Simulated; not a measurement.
A first try at a single point in a Gaussian basis of C₄H₇NO, SMILES O=C1CCCN1, using the program through its Python package.

Script `c4h7no_energy.py`:
```python
"""Single point of C4H7NO."""

import dft as az


def main() -> None:
    system = (
        az.Crystal.molecule()
        .atom("O", (2.3879, 0.9198, -0.1628))
        .atom("C", (1.2435, 0.5129, -0.074))
        .atom("C", (0.7913, -0.9232, -0.1608))
        .atom("C", (-0.659, -0.8512, 0.3099))
        .atom("C", (-1.0859, 0.557, -0.0537))
        .atom("N", (0.125, 1.3072, 0.073))
        .atom("H", (0.8585, -1.2537, -1.2016))
        .atom("H", (1.3952, -1.5659, 0.4839))
        .atom("H", (-0.695, -0.9818, 1.3989))
        .atom("H", (-1.2931, -1.6193, -0.1415))
        .atom("H", (-1.4252, 0.6245, -1.0921))
        .atom("H", (-1.8514, 0.9593, 0.6142))
        .atom("H", (0.2083, 2.3144, 0.0066))
    )

    calc = system.calculation().basis("6-31G*").functional("pbe0")
    print(calc.to_yaml())
    trace = []
    res = calc.session().plan().execute(on_event=trace.append)
    report = res.report
    for event in trace:
        if event["event"] == "mean_field_evaluation" and event["data"]["evaluation"] <= 25:
            print("pass {evaluation:3d}  E = {energy_ev:.6f} eV  gradient {gradient_ev:.1e}".format(**event["data"]))

    print(f"E = {report['free_energy_ev']:.6f} eV = {report['free_energy_ev'] / 27.211386246:.7f} Ha")
    print("converged:", report["converged"], " doubts:", report["published_state_doubts"] or "none")

    field = report["mean_field"]
    print("<S^2> =", round(abs(field["state"]["spin_squared"]), 4), " all-electron relativity setting:", field["relativity"])
    print("passes:", field["passes"])
    if "symmetry" in field:
        print("occupied orbitals by irrep:", field["symmetry"]["occupied"])


if __name__ == "__main__":
    main()
```

```console
$ python c4h7no_energy.py
Traceback (most recent call last):
  File "c4h7no_energy.py", line 44, in <module>
    main()
    ~~~~^^
  File "c4h7no_energy.py", line 24, in main
    calc = system.calculation().basis("6-31G*").functional("pbe0")
           ~~~~~~~~~~~~~~~~~~~~~~~~~~^^^^^^^^^^
  ...
dft.errors.InputError: .basis: cutoff (an energy: a number in eV, or e.g. 30 * az.Ry) is a number, got '6-31G*'
```
(Library frames cut from the traceback.)

Why does it end like this?

The fault: the basis name must go under gaussian=. The change:

```diff
--- before
+++ after
@@ -23,3 +23,7 @@
 
-    calc = system.calculation().basis("6-31G*").functional("pbe0")
+    calc = (
+        system.calculation()
+        .basis(gaussian="6-31G*")
+        .functional("pbe0")
+    )
     print(calc.to_yaml())
```

The mended script runs so:

Running `python c4h7no_energy.py` prints:
```text
crystal:
  periodic: [false, false, false]
  atoms:
    - { symbol: O, position_ang: [2.3879, 0.9198, -0.1628] }
    - { symbol: C, position_ang: [1.2435, 0.5129, -0.074] }
    - { symbol: C, position_ang: [0.7913, -0.9232, -0.1608] }
    - { symbol: C, position_ang: [-0.659, -0.8512, 0.3099] }
    - { symbol: C, position_ang: [-1.0859, 0.557, -0.0537] }
    - { symbol: "N", position_ang: [0.125, 1.3072, 0.073] }
    - { symbol: H, position_ang: [0.8585, -1.2537, -1.2016] }
    - { symbol: H, position_ang: [1.3952, -1.5659, 0.4839] }
    - { symbol: H, position_ang: [-0.695, -0.9818, 1.3989] }
    - { symbol: H, position_ang: [-1.2931, -1.6193, -0.1415] }
    - { symbol: H, position_ang: [-1.4252, 0.6245, -1.0921] }
    - { symbol: H, position_ang: [-1.8514, 0.9593, 0.6142] }
    - { symbol: H, position_ang: [0.2083, 2.3144, 0.0066] }
basis:
  gaussian:
    orbitals: "6-31G*"
hamiltonian:
  xc: pbe0

pass   1  E = -7784.166386 eV  gradient 5.7e+01
pass   2  E = -7780.766639 eV  gradient 7.3e+01
pass   3  E = -7790.263918 eV  gradient 1.6e+01
pass   4  E = -7790.720492 eV  gradient 3.8e+00
pass   5  E = -7790.745150 eV  gradient 1.1e+00
pass   6  E = -7790.747396 eV  gradient 3.7e-01
pass   7  E = -7790.747669 eV  gradient 5.4e-02
pass   8  E = -7790.696866 eV  gradient 4.5e-01
pass   9  E = -7790.697271 eV  gradient 7.8e-02
pass  10  E = -7790.697283 eV  gradient 1.2e-02
pass  11  E = -7790.697283 eV  gradient 5.0e-03
pass  12  E = -7790.697283 eV  gradient 7.1e-04
pass  13  E = -7790.697283 eV  gradient 7.2e-04
pass  14  E = -7790.697283 eV  gradient 1.4e-04
pass  15  E = -7790.697283 eV  gradient 3.6e-05
pass  16  E = -7790.697283 eV  gradient 3.6e-05
E = -7790.697298 eV = -286.3028450 Ha
converged: True  doubts: none
<S^2> = 0.0  all-electron relativity setting: none
passes: {'evaluations': 15, 'products': 12}
occupied orbitals by irrep: [{'A': 23}, {'A': 23}]
```

Notes:
- Total energies depend on the basis set; only differences at equal settings carry meaning.
- The geometry is a force-field or estimated start, not a minimum of this method, and the basis set is short of its limit.
- Early passes use coarser integrals and grids, so their energies can't be compared with the last.
- Run time: 2 s on 1 thread of Intel(R) Xeon(R) 6975P-C (Granite Rapids), with other jobs on the host, peak memory 0.26 GiB.

(A comment or docstring line of the script was reworded after the run, the code is as it ran; lines on the test bed's own set-up are left out of the output.)
